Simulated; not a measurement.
# Elastic constant C11 of zinc-blende CuCl at several levels of theory

No measured value is used here.

| level (code) | value (GPa) | cell (Å³/atom) |
|---|---|---|
| LDA | 83.7 | 17.65 |
| PBE | 57.1 | 19.94 |
| PBEsol | [?] | 18.51 |

Complete the blanks.


- PBEsol, value (GPa): 71.1

Each level is taken at its own relaxed cell. The program's density-functional and Hartree–Fock values are scalar-relativistic unless marked +SOC, with PAW data made under PBE.
